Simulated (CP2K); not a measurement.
# BLYP-D3(BJ)/DZVP-MOLOPT-SR-GTH (core potential) run of SiH2O (oxosilane)

Aim: the vertical ionisation energy of SiH2O (oxosilane) at BLYP-D3(BJ)/DZVP-MOLOPT-SR-GTH (core potential), from 2 runs. 

Program for the calculation: CP2K 2026.2.

## (1) The molecule

SiH2O has 4 atoms, charge 0, and is taken as a singlet. As SMILES, `O=[SiH2]`. The shape is that of a PBE0-D4/def2-TZVP optimisation.

Bond lengths: O1–Si2 1.516 Å, Si2–H3 1.485 Å, Si2–H4 1.486 Å. Angles: O1–Si2–H3 124.0°, O1–Si2–H4 124.0°, H3–Si2–H4 111.9°.

## (2) The energy at BLYP-D3(BJ)/DZVP-MOLOPT-SR-GTH (core potential)

Contents of qs.inp:

```
&GLOBAL
 PROJECT_NAME qs
 RUN_TYPE ENERGY
 PRINT_LEVEL MEDIUM
&END

&FORCE_EVAL
 METHOD Quickstep
 &DFT
  BASIS_SET_FILE_NAME BASIS_MOLOPT
  POTENTIAL_FILE_NAME GTH_POTENTIALS
  CHARGE 0
  MULTIPLICITY 1
  ! Quickstep
  &QS
   METHOD GPW
   EPS_DEFAULT 1.0E-10
  &END
  &MGRID
   CUTOFF 400
   REL_CUTOFF 50
   NGRIDS 4
  &END
  ! no periodic images
  &POISSON
   PERIODIC NONE
   POISSON_SOLVER MULTIPOLE
  &END
  &SCF
   SCF_GUESS ATOMIC
   EPS_SCF 1.0E-06
   MAX_SCF 150
   ADDED_MOS 3
   &DIAGONALIZATION
    ALGORITHM STANDARD
   &END
   &MIXING
    METHOD BROYDEN_MIXING
    ALPHA 0.3
    NBUFFER 8
   &END
  &END
  ! exchange and correlation
  &XC
   &XC_FUNCTIONAL BLYP
   &END
   &VDW_POTENTIAL
    POTENTIAL_TYPE PAIR_POTENTIAL
    &PAIR_POTENTIAL
     TYPE DFTD3(BJ)
     PARAMETER_FILE_NAME dftd3.dat
     REFERENCE_FUNCTIONAL BLYP
     R_CUTOFF 15
    &END
   &END
  &END
  ! extra output
  &PRINT
   &MOMENTS
    PERIODIC F
    REFERENCE COM
    MAX_MOMENT 1
   &END
   &MO ON
    ENERGIES T
    OCCUPATION_NUMBERS T
    NDIGITS 6
    &EACH
     QS_SCF 0
    &END
    ADD_LAST NUMERIC
   &END
   &HIRSHFELD OFF
   &END
  &END
 &END
 &SUBSYS
  ! box in angstrom
  &CELL
   ABC [angstrom] 7.7 9.3 9.6
   PERIODIC NONE
  &END
  &COORD
   SCALED T
   O    0.45304545   0.56722043   0.63530208
   Si   0.48895455   0.52381183   0.48586458
   H    0.54695455   0.37802688   0.44304167
   H    0.47034416   0.62197312   0.36469792
  &END
  &KIND O
   BASIS_SET DZVP-MOLOPT-SR-GTH-q6
   POTENTIAL GTH-BLYP-q6
  &END
  &KIND Si
   BASIS_SET DZVP-MOLOPT-SR-GTH-q4
   POTENTIAL GTH-BLYP-q4
  &END
  &KIND H
   BASIS_SET DZVP-MOLOPT-SR-GTH-q1
   POTENTIAL GTH-BLYP-q1
  &END
 &END
&END
```

The run is started by

```
$ OMP_NUM_THREADS=1 cp2k.psmp -i qs.inp -o qs.out
```

What it wrote:

```text
CP2K| version string:                                       CP2K version 2026.2
[...]
 GLOBAL| Method name                                                        CP2K
[...]
 GLOBAL| Run type                                                         ENERGY
[...]
 DFT| Spin restricted Kohn-Sham (RKS) calculation                            RKS
 DFT| Multiplicity                                                             1
[...]
 DFT| Charge                                                                   0
[...]
 FUNCTIONAL| BECKE88:
 FUNCTIONAL| LYP:
[...]
 QS| Method:                                                                 GPW
[...]
 QS| Density cutoff [a.u.]:                                                200.0
[...]
 QS| Relative density cutoff [a.u.]:                                        25.0
[...]
                             - Atoms:                                          4
[...]
                             - Spherical basis functions:                     36
[...]
 Number of electrons:                                                         12
[...]
     1 NoMix/Diag. 0.30E+00    0.5     1.16303093       -20.6831298010 -2.07E+01
[...]
    18 Broy./Diag. 0.30E+00    0.7     0.00000038       -21.0779654338  1.25E-06
  *** SCF run converged in    18 steps ***
[...]
  Overlap energy of the core charge distribution:               0.00000012058154
  Self energy of the core charge distribution:                -54.79860864242839
  Core Hamiltonian energy:                                     15.03605398714703
  Hartree energy:                                              24.04433956167548
  Exchange-correlation energy:                                 -5.35594943155674
  Dispersion energy:                                           -0.00380102925954
  Total energy:                                               -21.07796543384064
[...]
                     Mulliken Population Analysis
 #  Atom  Element  Kind  Atomic population                           Net charge
       1     O        1          6.468376                             -0.468376
       2     Si       2          3.592033                              0.407967
       3     H        3          0.969750                              0.030250
       4     H        3          0.969842                              0.030158
 # Total charge                             12.000000                  0.000000
[...]
  Dipole moment [Debye]
    X=  0.6713729E+00 Y= -0.9694710E+00 Z= -0.3422579E+01  Total=      3.6200358
 ENERGY| Total FORCE_EVAL ( QS ) energy [hartree]            -21.077965433840635
[...]
```

Run time: 12 s. Hardware: 1 thread of Arm Neoverse V2, shared host; peak memory 1.1 GiB.

## (3) The doublet cation at the same level

Contents of run.inp:

```
&GLOBAL
  PROJECT run
  RUN_TYPE ENERGY
  PRINT_LEVEL MEDIUM
&END

&FORCE_EVAL
  METHOD QUICKSTEP
  &DFT
    BASIS_SET_FILE_NAME BASIS_MOLOPT
    POTENTIAL_FILE_NAME GTH_POTENTIALS
    CHARGE 1
    MULTIPLICITY 2
    UNRESTRICTED_KOHN_SHAM T
    &QS
      METHOD GPW
      EPS_DEFAULT 1.0E-10
    &END
    &MGRID
      CUTOFF 400
      REL_CUTOFF 50
      NGRIDS 4
    &END
    &POISSON
      PERIODIC NONE
      POISSON_SOLVER MULTIPOLE
    &END
    &SCF
      SCF_GUESS ATOMIC
      EPS_SCF 1.0E-05
      MAX_SCF 40
      &OT
        MINIMIZER DIIS
        PRECONDITIONER FULL_ALL
      &END
      &OUTER_SCF
        EPS_SCF 1.0E-05
        MAX_SCF 2
      &END
    &END
    ! functional
    &XC
      &XC_FUNCTIONAL BLYP
      &END
      &VDW_POTENTIAL
        POTENTIAL_TYPE PAIR_POTENTIAL
        &PAIR_POTENTIAL
          TYPE DFTD3(BJ)
          PARAMETER_FILE_NAME dftd3.dat
          REFERENCE_FUNCTIONAL BLYP
          R_CUTOFF 15
        &END
      &END
    &END
    ! extra output
    &PRINT
      &MOMENTS
        PERIODIC F
        REFERENCE COM
        MAX_MOMENT 1
      &END
      &MO_CUBES
        NLUMO 2
        NHOMO -1
        WRITE_CUBE F
      &END
      &HIRSHFELD OFF
      &END
    &END
  &END
  ! atoms, cell and kinds
  &SUBSYS
    &CELL
      ABC 7.7 9.3 9.6
      PERIODIC NONE
    &END
    &COORD
      O      3.488450     5.275150     6.098900
      Si     3.764950     4.871450     4.664300
      H      4.211550     3.515650     4.253200
      H      3.621650     5.784350     3.501100
    &END
    &KIND O
      BASIS_SET DZVP-MOLOPT-SR-GTH-q6
      POTENTIAL GTH-BLYP-q6
    &END
    &KIND Si
      BASIS_SET DZVP-MOLOPT-SR-GTH-q4
      POTENTIAL GTH-BLYP-q4
    &END
    &KIND H
      BASIS_SET DZVP-MOLOPT-SR-GTH-q1
      POTENTIAL GTH-BLYP-q1
    &END
  &END
&END
```

The run is started by

```
$ OMP_NUM_THREADS=1 cp2k.psmp -i run.inp -o run.out
```

What it wrote:

```text
CP2K| version string:                                       CP2K version 2026.2
[...]
 GLOBAL| Method name                                                        CP2K
[...]
 GLOBAL| Run type                                                         ENERGY
[...]
 DFT| Spin unrestricted (spin-polarized) Kohn-Sham calculation               UKS
 DFT| Multiplicity                                                             2
[...]
 DFT| Charge                                                                   1
[...]
 FUNCTIONAL| BECKE88:
 FUNCTIONAL| LYP:
[...]
 QS| Method:                                                                 GPW
[...]
 QS| Density cutoff [a.u.]:                                                200.0
[...]
 QS| Relative density cutoff [a.u.]:                                        25.0
[...]
                             - Atoms:                                          4
[...]
                             - Spherical basis functions:                     36
[...]
 Number of electrons:                                                          6
[...]
     1 OT DIIS     0.15E+00    1.0     0.18043133       -19.3901713130 -1.94E+01
[...]
    25 OT DIIS     0.15E+00    1.1     0.00000788       -20.6903113339 -1.89E-08
  *** SCF run converged in    25 steps ***
[...]
  Overlap energy of the core charge distribution:               0.00000012058154
  Self energy of the core charge distribution:                -54.79860864242839
  Core Hamiltonian energy:                                     14.71610236440484
  Hartree energy:                                              24.43303027712344
  Exchange-correlation energy:                                 -5.03703442436032
  Dispersion energy:                                           -0.00380102925450
  Total energy:                                               -20.69031133393339
[...]
                     Mulliken Population Analysis
 #  Atom  Element  Kind  Atomic population (alpha,beta) Net charge  Spin moment
       1     O        1         3.452033     2.644698    -0.096731     0.807335
       2     Si       2         1.548237     1.553794     0.897969    -0.005556
       3     H        3         0.499941     0.400724     0.099336     0.099217
       4     H        3         0.499789     0.400785     0.099426     0.099004
 # Total charge and spin        6.000000     5.000000     1.000000     1.000000
[...]
  Dipole moment [Debye]
    X=  0.7333705E+00 Y= -0.1067740E+01 Z= -0.3775923E+01  Total=      3.9919288
[...]
 HOMO - LUMO gap [eV] :    1.892684
 ENERGY| Total FORCE_EVAL ( QS ) energy [hartree]            -20.690311333933391
[...]
```

Run time: 29 s. Hardware: 1 thread of Arm Neoverse V2, shared host; peak memory 0.8 GiB.

## (4) Outcome

At BLYP-D3(BJ)/DZVP-MOLOPT-SR-GTH (core potential):

| quantity | value |
| --- | --- |
| singlet SiH2O: total energy | -21.07797 Eh |
| singlet SiH2O: dipole moment | 3.62 D |
| singlet SiH2O: HOMO energy | -6.58 eV |
| singlet SiH2O: LUMO energy | -2.86 eV |
| singlet SiH2O: HOMO–LUMO gap | 3.72 eV |
| singlet SiH2O: dispersion energy | -9.98 kJ/mol |
| doublet cation: total energy | -20.69031 Eh |
| doublet cation: HOMO energy (highest over α and β) | -16.33 eV |
| doublet cation: LUMO energy (lowest over α and β) | -14.44 eV |
| doublet cation: dispersion energy | -9.98 kJ/mol |
| doublet cation: ⟨S²⟩ | 0.757 |
| vertical ionisation energy (to the doublet cation) | 10.549 eV |

**Reading.** Removing an electron at fixed nuclei costs 10.55 eV (1018 kJ/mol). −ε(HOMO) before ionisation, 6.58 eV, is 3.97 eV below this ionisation energy.
